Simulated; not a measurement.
For HgS (P3₂21, No. 154), revPBE (PAW) gives:

```
Property                   Value
------------------  ------------
lattice constant a       5.789 Å
c axis length           10.060 Å
cohesive energy     1.49 eV/atom
```

Task: What does HSE06 (plane waves, PAW) give for the same quantities?

Result: 
- lattice constant a: 4.406 Å (decreases by 24 %)
- lattice parameter c: 9.712 Å (drops by 3.5 %)
- cohesive energy: 1.77 eV/atom (grows by 0.28 eV/atom)

Changes are worked out from the printed values.

Unless a cell is named, each level is at its own relaxed cell.

Levels without +SOC leave out spin–orbit coupling, which shifts energies and cells of such heavy elements.

Caveats: revPBE's cell is about twice as large in volume as the published one of cinnabar. The Hg–S chains stay whole but drift apart, as revPBE lacks the dispersion that helps hold them together. HSE06 lacks it too, and its cell is also too large, though far less so. The program's density-functional and Hartree–Fock values are scalar-relativistic unless marked +SOC, with PAW data made under PBE.
